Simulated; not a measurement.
Species: V, charge 0, quartet.

Total energies in hartree. UHF or UKS for unpaired electrons; spin-orbit terms are left out. The -DK rows use spin-free X2C, correlate 3s3p of the metal (1s2s2p frozen) and give its partners the cc-pVXZ-DK valence sets. Open-shell metal atoms are single determinants of the lowest configuration found, not pure terms.

```csv
species,HF/cc-pwCVTZ-DK,CCSD(T)/cc-pwCVTZ-DK,HF/cc-pwCVQZ-DK,CCSD(T)/cc-pwCVQZ-DK,CCSDT(Q)/cc-pwCVTZ-DK
1: V (quartet),-948.14543,-948.60622,-948.14680,-948.62758,-948.60753
2: V+ (quintet),-947.91854,-948.35719,-947.91984,-948.37933,-948.35756
```

Problem. Work out the first ionisation energy (V+ (quintet) against V (quartet)) in eV: take Hartree-Fock from cc-pwCVQZ-DK, extrapolate the CCSD(T) correlation energy as X^-3 (X = 3, 4), and add CCSDT(Q) - CCSD(T) in cc-pwCVTZ-DK. 1 hartree = 27.211 eV.

Solution. 
Species 1: correlation (64·(-0.48078) - 27·(-0.46079))/37 = -0.49537; step -0.00131; E1 = -948.14680 + (-0.49537) + (-0.00131) = -948.64348
Species 2: correlation (64·(-0.45949) - 27·(-0.43865))/37 = -0.47470; step -0.00037; E2 = -947.91984 + (-0.47470) + (-0.00037) = -948.39491
-1·E1 +1·E2 = 0.24857 hartree = 6.76 eV. Measured: 6.75 eV (NIST values in pymatgen's periodic table), between the lowest fine-structure levels. The composite differs from it by +0.02 eV; spin-orbit terms and the partners' cores are not in it.
